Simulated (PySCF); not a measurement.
# Level of theory and adiabatic energies of losing or gaining an electron: 1-butyne

Structure: `C#CCC` (C4H6).

All levels share the PBE0-D3(BJ)/ma-def2-SVP structures and the PBE0-D3(BJ)/ma-def2-SVP thermal terms; only the single-point energies (PySCF) change. Values are adiabatic energies of losing or gaining an electron (0 K, eV).

Measured (NIST Chemistry WebBook): adiabatic ionisation energy 10.18 eV.

```tsv
level	ionisation energy to the radical cation	time
HF/ma-def2-TZVP	8.74	23 s
HSE06/ma-def2-TZVP	9.72	3 min
PBE0-D3(BJ)/ma-def2-TZVP	9.74	–
PBE0-D3(BJ)/aug-pcseg-1	9.74	72 s
PBE0-D3(BJ)/def2-SV(P)	9.77	25 s
```

Times are wall times for all single points of a level on 1 thread of Arm Neoverse N1, a shared host; the dash marks the run that also made the structures. HSE06 ran on a slower path of this set-up, which computes the density-fitting integrals anew in every SCF cycle while the other levels store them. This lengthens the times of such levels.

Hartree-Fock leaves out electron correlation, so its ionisation energies and electron affinities from energy differences come out too low, often by 1 eV or more.

At HF/ma-def2-TZVP a relaxed species lies above the same state at the other structure, so the structures fit that level poorly.

The spread: 1.02 eV, from 8.74 to 9.77.

Differences come from unrounded values, so a last digit can differ from that of the printed terms.
